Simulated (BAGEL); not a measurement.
**C2H2F4 (norflurane), step by step**

Aim: a single-point energy (HF/6-31+G*), then the energy (NEVPT2(2,2)/6-31+G*) of C2H2F4 (norflurane). 

The calculation is run with BAGEL 1.2.2.

**1. Starting point**

The species is C2H2F4 (8 atoms), typed as a singlet with charge 0. SMILES: `FCC(F)(F)F`. The shape is that of a PBE0-D4/def2-TZVP optimisation.

Bond lengths: F1–C2 1.364 Å, C2–C3 1.514 Å, C3–F4 1.332 Å, C3–F5 1.339 Å, C3–F6 1.332 Å, C2–H7 1.092 Å, C2–H8 1.092 Å. Some angles: F1–C2–C3 109.8°, C2–C3–F4 111.9°, C2–C3–F5 108.9°, C2–C3–F6 111.9°, F4–C3–F5 108.1°, F4–C3–F6 107.9°, F5–C3–F6 108.1°, F1–C2–H7 109.7°, F1–C2–H8 109.7°, C3–C2–H7 108.6°.

**2. The energy at HF/6-31+G(d) (DKH2, density fitting with AutoAux, spherical functions) (run 1)**

calc.json

```json
{ "bagel": [

{
  "title": "molecule",
  "basis": "6-31+gs.json",
  "df_basis": "6-31+gs-autoaux.json",
  "dkh": true,
  "finite_nucleus": true,
  "geometry": [
    { "atom": "F", "xyz": [ -0.42443249, -2.84687241,  1.72947735 ] },
    { "atom": "C", "xyz": [ -0.39911016, -1.39423993, -0.40005502 ] },
    { "atom": "C", "xyz": [  0.39911016,  1.27424233,  0.25605789 ] },
    { "atom": "F", "xyz": [  2.71062315,  1.34416219,  1.25175458 ] },
    { "atom": "F", "xyz": [  0.41025954,  2.66791534, -1.85590003 ] },
    { "atom": "F", "xyz": [ -1.18032294,  2.35006341,  1.89520633 ] },
    { "atom": "H", "xyz": [  0.94864251, -2.17053943, -1.75763427 ] },
    { "atom": "H", "xyz": [ -2.29091498, -1.33244589, -1.22435356 ] }
  ]
},
{ "title": "hf" },
{ "title": "print", "file": "orbitals.molden", "orbitals": true }

]}
```

The basis set 6-31+G* is read from a file made from the Basis Set Exchange's data (not shown).

Command:

```console
$ BAGEL_NUM_THREADS=1 BAGEL calc.json > calc.out
```

What it wrote:

```text
* using 1 threads per process

  ===============================================================
  ===============================================================

  *** Geometry ***

  { "atom" : "F", "xyz" : [     -0.424432,     -2.846872,      1.729477 ] },
  { "atom" : "C", "xyz" : [     -0.399110,     -1.394240,     -0.400055 ] },
  { "atom" : "C", "xyz" : [      0.399110,      1.274242,      0.256058 ] },
  { "atom" : "F", "xyz" : [      2.710623,      1.344162,      1.251755 ] },
  { "atom" : "F", "xyz" : [      0.410260,      2.667915,     -1.855900 ] },
  { "atom" : "F", "xyz" : [     -1.180323,      2.350063,      1.895206 ] },
  { "atom" : "H", "xyz" : [      0.948643,     -2.170539,     -1.757634 ] },
  { "atom" : "H", "xyz" : [     -2.290915,     -1.332446,     -1.224354 ] },

  Number of auxiliary basis functions:      820

  Since a DF basis is specified, we compute 2- and 3-index integrals:
    o Being stored without compression. Storage requirement is 0.082 GB

  Number of basis functions:      112
  Number of electrons      :       50

    * METHOD: MOLECULE                             0.52

  *** RHF ***

  === Nuclear Repulsion ===
   273.0399611140

      * DIIS with orbital gradients will be used.

  === RHF iteration (6-31+gs.json) ===
      0       -473.57787368          0.02721662           0.17
      1       -473.90366649          0.01967436           0.16
      2       -474.11535506          0.00173372           0.17
      3       -474.11824389          0.00048711           0.16
      4       -474.11845231          0.00013177           0.16
      5       -474.11847491          0.00005415           0.16
      6       -474.11847784          0.00001987           0.16
      7       -474.11847837          0.00000249           0.17
      8       -474.11847838          0.00000091           0.16
      9       -474.11847838          0.00000041           0.16
     10       -474.11847838          0.00000008           0.16
     11       -474.11847838          0.00000003           0.16
     12       -474.11847838          0.00000001           0.16
    * SCF iteration converged.

    * Permanent dipole moment:
           (    0.235155,     0.391384,     0.812795) a.u.

    * METHOD: HF                                   2.49

    * METHOD: PRINT                                0.02

  ===============================================================
```

Wall time 3.3 s (1 thread of Intel Xeon 6975P-C (Granite Rapids), shared host); peak memory 0.24 GiB.

**3. A single-point energy at NEVPT2(2,2)/6-31+G(d) (DKH2, density fitting with AutoAux, spherical functions, 2 states averaged) (run 2)**

input.json

```json
{ "bagel" : [

{
  "title" : "molecule",
  "basis" : "6-31+gs.json",
  "df_basis" : "6-31+gs-autoaux.json",
  "dkh" : "true",
  "finite_nucleus" : "true",
  "geometry" : [
    { "atom" : "F", "xyz" : [ -0.42443249, -2.84687241,  1.72947735 ] },
    { "atom" : "C", "xyz" : [ -0.39911016, -1.39423993, -0.40005502 ] },
    { "atom" : "C", "xyz" : [  0.39911016,  1.27424233,  0.25605789 ] },
    { "atom" : "F", "xyz" : [  2.71062315,  1.34416219,  1.25175458 ] },
    { "atom" : "F", "xyz" : [  0.41025954,  2.66791534, -1.85590003 ] },
    { "atom" : "F", "xyz" : [ -1.18032294,  2.35006341,  1.89520633 ] },
    { "atom" : "H", "xyz" : [  0.94864251, -2.17053943, -1.75763427 ] },
    { "atom" : "H", "xyz" : [ -2.29091498, -1.33244589, -1.22435356 ] }
  ]
},
{ "title" : "hf" },
{
  "title" : "nevpt2",
  "nstate" : 2,
  "nact" : 2,
  "nclosed" : 24,
  "active" : [8, 46],
  "maxiter" : 200,
  "natocc" : "true",
  "ncore" : 6,
  "istate" : 0
}

]}
```

The basis set 6-31+G* is read from a file made from the Basis Set Exchange's data (not shown).

Command:

```console
$ BAGEL_NUM_THREADS=1 BAGEL input.json > input.out
```

What it wrote:

```text
* using 1 threads per process

  ===============================================================
  ===============================================================

  *** Geometry ***

  { "atom" : "F", "xyz" : [     -0.424432,     -2.846872,      1.729477 ] },
  { "atom" : "C", "xyz" : [     -0.399110,     -1.394240,     -0.400055 ] },
  { "atom" : "C", "xyz" : [      0.399110,      1.274242,      0.256058 ] },
  { "atom" : "F", "xyz" : [      2.710623,      1.344162,      1.251755 ] },
  { "atom" : "F", "xyz" : [      0.410260,      2.667915,     -1.855900 ] },
  { "atom" : "F", "xyz" : [     -1.180323,      2.350063,      1.895206 ] },
  { "atom" : "H", "xyz" : [      0.948643,     -2.170539,     -1.757634 ] },
  { "atom" : "H", "xyz" : [     -2.290915,     -1.332446,     -1.224354 ] },

  Number of auxiliary basis functions:      820

  Since a DF basis is specified, we compute 2- and 3-index integrals:
    o Being stored without compression. Storage requirement is 0.082 GB

  Number of basis functions:      112
  Number of electrons      :       50

    * METHOD: MOLECULE                             0.52

  *** RHF ***

  === Nuclear Repulsion ===
   273.0399611140

      * DIIS with orbital gradients will be used.

  === RHF iteration (6-31+gs.json) ===
      0       -473.57787368          0.02721662           0.18
      1       -473.90366649          0.01967436           0.17
      2       -474.11535506          0.00173372           0.20
      3       -474.11824389          0.00048711           0.16
      4       -474.11845231          0.00013177           0.17
      5       -474.11847491          0.00005415           0.17
      6       -474.11847784          0.00001987           0.17
      7       -474.11847837          0.00000249           0.17
      8       -474.11847838          0.00000091           0.17
      9       -474.11847838          0.00000041           0.17
     10       -474.11847838          0.00000008           0.17
     11       -474.11847838          0.00000003           0.17
     12       -474.11847838          0.00000001           0.17
    * SCF iteration converged.

    * Permanent dipole moment:
           (    0.235155,     0.391384,     0.812795) a.u.

    * METHOD: HF                                   2.58

    * freezing 6 orbitals
  ---------------------------
      CASSCF calculation
  ---------------------------

    ==== Active orbitals : =====
         Orbital 8
         Orbital 46
    ============================

    * nstate   :      2
    * nclosed  :     24
    * nact     :      2
    * nvirt    :     86
  === CASSCF iteration (6-31+gs.json) ===

    * Using the second-order algorithm

      0  0      -474.11851254     1.00e-02      0.06
      0  1      -472.27218310     0.00e+00      0.06

      1  0      -474.11056018     2.40e-03      1.62
      1  1      -472.31339859     0.00e+00      1.62

      2  0      -474.10726720     4.33e-03      2.12
      2  1      -472.37042601     0.00e+00      2.12

      3  0      -474.10565148     8.39e-03      1.34
      3  1      -472.55737348     0.00e+00      1.34

      4  0      -474.10486147     9.87e-03      1.31
      4  1      -472.75790273     0.00e+00      1.31

      5  0      -474.10416845     9.09e-03      1.14
      5  1      -473.05233985     0.00e+00      1.14

      6  0      -474.10240136     4.84e-03      1.26
      6  1      -473.35758502     0.00e+00      1.26

      7  0      -474.09351145     5.33e-03      1.29
      7  1      -473.60015906     0.00e+00      1.29

      8  0      -474.09062711     2.67e-03      1.13
      8  1      -473.64918200     0.00e+00      1.13

      9  0      -474.10651606     1.48e-03      1.10
      9  1      -473.65639321     0.00e+00      1.10

     10  0      -474.09419424     7.67e-03      1.05
     10  1      -473.65512712     0.00e+00      1.05

     11  0      -474.10729584     1.46e-03      1.23
     11  1      -473.68430469     0.00e+00      1.23

     12  0      -474.10937972     1.29e-03      1.19
     12  1      -473.69234114     0.00e+00      1.19

     13  0      -474.11146893     1.53e-04      1.88
     13  1      -473.69219717     0.00e+00      1.88

     14  0      -474.10899604     5.49e-04      1.28
     14  1      -473.69746568     0.00e+00      1.28

     15  0      -474.10835311     3.05e-05      1.54
     15  1      -473.69877994     0.00e+00      1.54

     16  0      -474.10844708     1.25e-06      1.45
     16  1      -473.69868836     0.00e+00      1.45

     17  0      -474.10845077     1.35e-07      1.47
     17  1      -473.69868468     0.00e+00      1.47

     18  0      -474.10845098     1.29e-08      1.29
     18  1      -473.69868447     0.00e+00      1.29

     19  0      -474.10845100     1.23e-09      1.17
     19  1      -473.69868445     0.00e+00      1.17

    * Second-order optimization converged. *

     guess   0:   closed 1.                   open ..
     guess   1:   closed ..                   open 11

  === FCI iteration ===

      0  0      -474.10841316     3.12e-03      0.00
      0  1      -473.69868445     7.39e-06      0.00

      1  0 *    -474.10845100     8.67e-19      0.00
      1  1 *    -473.69868445     2.55e-16      0.00

     * ci vector, state   0, <S^2> = 0.0000
       2.     0.9999738966

     * ci vector, state   1, <S^2> = 0.0000
       ab    -0.7071013164
       ba    -0.7071013164

  === DF-NEVPT2 calculation ===

    * 3-index integral transformation done
    * assembly done

      NEVPT2 state 0 correlation energy:   -0.9558012768      0.50

          (+0)     -0.8119146464
          (+0)'    -0.0152359346
          (+1)     -0.0220925952
          (+1)'    -0.0005772625
          (+2)     -0.0008089347
          (-1)     -0.0953414287
          (-1)'    -0.0019497197
          (-2)     -0.0078807550

      NEVPT2 state 0 total energy:       -475.0642522745

    * METHOD: NEVPT2                              27.25

  ===============================================================
```

Run time: 31 s. Hardware: 1 thread of Intel Xeon 6975P-C (Granite Rapids), shared host; peak memory 0.25 GiB.

**4. Summary of results**

| quantity | value |
| --- | --- |
| run 1, HF/6-31+G*: total energy | -474.11848 Eh |
| run 1, HF/6-31+G*: dipole moment | 2.37 D |
| run 1, HF/6-31+G*: HOMO energy | -15.27 eV |
| run 1, HF/6-31+G*: LUMO energy | 1.98 eV |
| run 1, HF/6-31+G*: HOMO–LUMO gap | 17.25 eV |
| run 2, NEVPT2(2,2)/6-31+G*: energy of root 0 | -475.06425 Eh |
